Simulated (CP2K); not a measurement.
# C2H5Al (SMILES [CH2]1[CH2][AlH]1) at GFN2-xTB

What is the energy difference between two shapes of C2H5Al at GFN2-xTB? 

The calculation is run with CP2K 2026.2.

3 further runs of the same task are left out: 2 that didn't finish, 1 set aside as unsound or not needed.

### 1 The structure to begin with

C2H5Al has 8 atoms, charge 0, and is taken as a singlet. SMILES: `[CH2]1[CH2][AlH]1`. The shape comes from GFN2-xTB, which is rough for such elements, and wasn't checked as a minimum.

Bond lengths: C1–Al3 1.932 Å, C2–Al3 1.932 Å, C1–H4 1.090 Å, C1–H5 1.090 Å, C2–H6 1.090 Å, C2–H7 1.090 Å, Al3–H8 1.551 Å. Angles: C1–Al3–C2 51.2°, C1–Al3–H8 154.5°, C2–Al3–H8 154.3°, Al3–C1–H4 125.7°, Al3–C1–H5 124.5°, Al3–C2–H6 125.7°, Al3–C2–H7 124.4°, H4–C1–H5 107.6°, H6–C2–H7 107.6°. A long bond or contact: C1–C2 1.671 Å.

### 2 The energy at GFN2-xTB

Contents of mol.inp:

```
&FORCE_EVAL
   METHOD QUICKSTEP
   &DFT
      &QS
         METHOD XTB
         EPS_DEFAULT 1.0E-10
         &XTB
            GFN_TYPE TBLITE
            &TBLITE
               METHOD GFN2
            &END TBLITE
            CHECK_ATOMIC_CHARGES F
         &END XTB
      &END QS
      &POISSON
         PERIODIC NONE
         POISSON_SOLVER ANALYTIC
      &END POISSON
      &SCF
         SCF_GUESS ATOMIC
         EPS_SCF 1.0E-07
         MAX_SCF 150
         ADDED_MOS 2
         &DIAGONALIZATION
            ALGORITHM STANDARD
         &END DIAGONALIZATION
         &MIXING
            METHOD DIRECT_P_MIXING
            ALPHA 0.4
         &END MIXING
         &SMEAR ON
            METHOD FERMI_DIRAC
            ELECTRONIC_TEMPERATURE [K] 300
         &END SMEAR
      &END SCF
      &PRINT
         &MOMENTS
            PERIODIC F
            REFERENCE COM
            MAX_MOMENT 1
         &END MOMENTS
         &MO ON
            ENERGIES T
            OCCUPATION_NUMBERS T
            NDIGITS 6
            &EACH
               QS_SCF 0
            &END EACH
            ADD_LAST NUMERIC
         &END MO
         &HIRSHFELD OFF
         &END HIRSHFELD
      &END PRINT
   &END DFT
   &SUBSYS
      ! vacuum box
      &CELL
         ABC 12.9 13.9 13.1
         PERIODIC NONE
      &END CELL
      &COORD
         C     -0.771600     0.181250    -0.461870
         C      0.789430     0.461690     0.062720
         Al    -0.034380    -1.157910     0.719550
         H     -0.827420     0.109780    -1.548100
         H     -1.448110     0.976570    -0.148280
         H      0.871100     1.401150     0.608840
         H      1.490880     0.502120    -0.770740
         H     -0.069910    -2.474650     1.537880
      &END COORD
      &TOPOLOGY
         &CENTER_COORDINATES
         &END CENTER_COORDINATES
      &END TOPOLOGY
   &END SUBSYS
&END FORCE_EVAL

&GLOBAL
   PROJECT mol
   RUN_TYPE ENERGY
   PRINT_LEVEL MEDIUM
&END GLOBAL
```

The run is started by

```bash
$ OMP_NUM_THREADS=1 cp2k.psmp mol.inp > mol.out
```

Standard output:

```text
CP2K| version string:                                       CP2K version 2026.2
[...]
 GLOBAL| Method name                                                        CP2K
[...]
 GLOBAL| Run type                                                         ENERGY
[...]
                             - Atoms:                                          8
[...]
                             - Spherical basis functions:                     22
[...]
 Number of electrons:                                                         16
[...]
  *** SCF run converged in    21 steps ***
[...]
  Fermi energy:                                                -0.28109629199742
[...]
 TB_DIPOLE| Moment [Debye]         -0.02768050      -0.83456371       0.51808543
 TB_DIPOLE| Derivative [a.u.]       0.00000000       0.00000000       0.00000000
[...]
 ENERGY| Total FORCE_EVAL ( QS ) energy [hartree]             -7.788621295286647
[...]
```

It took 1 s on 1 thread of Intel Xeon Platinum 8375C at 2.90GHz (Ice Lake), shared host; peak memory 0.19 GiB.

### 3 The distorted shape

Contents of run.inp:

```
&GLOBAL
    PROJECT_NAME run
    RUN_TYPE ENERGY
    PRINT_LEVEL MEDIUM
&END

&FORCE_EVAL
    METHOD Quickstep
    &DFT
        &QS
            METHOD XTB
            EPS_DEFAULT 1.0E-10
            &XTB
                GFN_TYPE TBLITE
                &TBLITE
                    METHOD GFN2
                &END
                CHECK_ATOMIC_CHARGES F
            &END
        &END
        &POISSON
            PERIODIC NONE
            POISSON_SOLVER ANALYTIC
        &END
        &SCF
            SCF_GUESS ATOMIC
            EPS_SCF 1.0E-07
            MAX_SCF 150
            ADDED_MOS 2
            &DIAGONALIZATION
                ALGORITHM STANDARD
            &END
            &MIXING
                METHOD DIRECT_P_MIXING
                ALPHA 0.4
            &END
            &SMEAR ON
                METHOD FERMI_DIRAC
                ELECTRONIC_TEMPERATURE [K] 300
            &END
        &END
        &PRINT
            &MOMENTS
                PERIODIC F
                REFERENCE COM
                MAX_MOMENT 1
            &END
            &MO ON
                ENERGIES T
                OCCUPATION_NUMBERS T
                NDIGITS 6
                &EACH
                    QS_SCF 0
                &END
                ADD_LAST NUMERIC
            &END
            &HIRSHFELD OFF
            &END
        &END
    &END
    &SUBSYS
        &CELL
            ABC 13 13.9 13.1
            PERIODIC NONE
        &END
        &COORD
            C     -0.764841     0.191780    -0.482639
            C      0.769727     0.441028     0.035046
            Al    -0.069493    -1.176414     0.699607
            H     -0.814567     0.132191    -1.573310
            H     -1.452900     0.931287    -0.140877
            H      0.847986     1.440238     0.618501
            H      1.501590     0.522894    -0.794049
            H     -0.066998    -2.480090     1.528100
        &END
        &TOPOLOGY
            &CENTER_COORDINATES
            &END
        &END
    &END
&END
```

The run is started by

```bash
$ OMP_NUM_THREADS=1 cp2k.psmp -i run.inp > run.out 2>&1
```

Standard output:

```text
CP2K| version string:                                       CP2K version 2026.2
[...]
 GLOBAL| Method name                                                        CP2K
[...]
 GLOBAL| Run type                                                         ENERGY
[...]
                             - Atoms:                                          8
[...]
                             - Spherical basis functions:                     22
[...]
 Number of electrons:                                                         16
[...]
  *** SCF run converged in    22 steps ***
[...]
  Fermi energy:                                                -0.28431988264772
[...]
 TB_DIPOLE| Moment [Debye]         -0.19510129      -0.97949372       0.50746367
 TB_DIPOLE| Derivative [a.u.]       0.00000000       0.00000000       0.00000000
[...]
 ENERGY| Total FORCE_EVAL ( QS ) energy [hartree]             -7.785276812978201
[...]
```

It took 1.2 s on 1 thread of Intel Xeon Platinum 8375C at 2.90GHz (Ice Lake), shared host; peak memory 0.19 GiB.

### 4 What came out

At GFN2-xTB:

```
                                                  quantity        value
                                 first shape: total energy  -7.78862 Eh
    first shape: dipole moment (from atomic charges alone)       0.98 D
                                  first shape: HOMO energy     -8.90 eV
                                  first shape: LUMO energy     -6.75 eV
                                first shape: HOMO–LUMO gap      2.15 eV
                             distorted shape: total energy  -7.78528 Eh
distorted shape: dipole moment (from atomic charges alone)       1.12 D
                              distorted shape: HOMO energy     -8.83 eV
                              distorted shape: LUMO energy     -6.84 eV
                            distorted shape: HOMO–LUMO gap      1.99 eV
                    energy change with the atoms displaced     0.091 eV
```

What this shows: With the atoms displaced the energy rises by 0.09 eV (2.1 kcal/mol). The dipole (first shape) comes from point charges on the atoms alone, without atomic dipoles, so it is partial. The dipole (distorted shape) comes from point charges on the atoms alone, without atomic dipoles, so it is partial.
